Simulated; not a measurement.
in.yaml

```yaml
crystal:
  periodic: [false, false, false]
  atoms:
    - {symbol: In, position_ang: [0.000000, 0.000000, 0.282608]}
    - {symbol: O, position_ang: [0.000000, 0.000000, -4.084488]}
    - {symbol: O, position_ang: [0.000000, 0.000000, 3.801882]}
basis:
  gaussian: {orbitals: def2-SVP}
magnetization: {spin_polarized: false, initial_magnetization: 1}
correlation: {method: mp2, electrons: outside_noble_gas}
```

```sh
$ dft run in.yaml --threads 1 --pin off --events-out ev --progress --plain --max-ram 2393MiB
```

Q: One thing in this input was set wrong on purpose, beside settings that are merely unusual. What is the gravest fault, and what does the program do?

A: Coordinates in the wrong unit (values in bohr typed as Å, so distances are 1.89 times too long). How the run ends: converged.
```
591 factors; integrals over basis functions are off by at most 5.0e-4 eV
mean field evaluation 1: about -9191.1394 eV, gradient 6.0e1 eV
mean field evaluation 2: about -9191.1413 eV, gradient 6.0e1 eV
mean field evaluation 4: about -9176.6558 eV, gradient 8.1e1 eV
mean field evaluation 8: about -9208.5183 eV, gradient 3.9e-1 eV
mean field evaluation 16: about -9208.5273 eV, gradient 1.5e-6 eV
mean field evaluation 32: about -9208.5677 eV, gradient 4.7e-3 eV
mean field evaluation 64: about -9208.5003 eV, gradient 4.0e-1 eV
mean field evaluation 96: about -9209.7962 eV, gradient 5.9e-3 eV
mean field evaluation 128: about -9209.5153 eV, gradient 7.3e0 eV
mean field evaluation 160: about -9207.8852 eV, gradient 4.8e0 eV
mean field evaluation 192: about -9209.8428 eV, gradient 1.1e-3 eV
mean field evaluation 224: about -9209.8407 eV, gradient 8.7e-2 eV
mean field evaluation 256: about -9200.5749 eV, gradient 4.4e1 eV
mean field evaluation 288: about -9209.8428 eV, gradient 1.8e-3 eV
mean field evaluation 320: about -9209.8225 eV, gradient 3.1e-1 eV
mean field evaluation 352: about -9209.8424 eV, gradient 1.5e-1 eV
mean field evaluation 384: about -9209.7962 eV, gradient 8.5e-5 eV
mean field evaluation 416: about -9206.3646 eV, gradient 2.8e1 eV
mean field evaluation 448: about -9209.3387 eV, gradient 1.1e1 eV
mean field evaluation 480: about -9209.8357 eV, gradient 6.8e-1 eV
mean field evaluation 512: about -9207.5960 eV, gradient 2.1e0 eV
mean field -9209.84284034 eV, -338.4554817267 hartree, gradient 9.4e-6 eV, S^2 0.750000; 24 other end points of the search recorded, 0 dependent functions left out
mean field evaluation 544: about -9214.7306 eV, gradient 5.6e0 eV
mean field evaluation 576: about -9215.1035 eV, gradient 2.4e-2 eV
mean field evaluation 608: about -9215.0415 eV, gradient 1.7e-2 eV
mean field evaluation 640: about -9215.1295 eV, gradient 2.4e-2 eV
unrestricted determinant -9215.13009399 eV, -338.6497847145 hartree, S^2 2.7653
11 core orbitals not correlated, not the lowest: weight in the atoms' cores, before any rotation towards them, 0.999 or more for the frozen orbitals, at most 0.001 for the correlated occupied ones
reference -9209.84284034 eV, -338.4554817267 hartree; 8, 7 occupied and 35, 36 virtual orbitals, 591 factors
second order -8.28994969 eV of doubles, -0.07430676 eV of singles
Total energy: -9218.20709679 eV, -338.7628624817 hartree
```

Cost: the MP2/def2-SVP run behind this (3 atoms in its input) took 14 s of wall time on one thread of Intel Xeon Platinum 8375C. The host was shared with other jobs. The program was a development build.
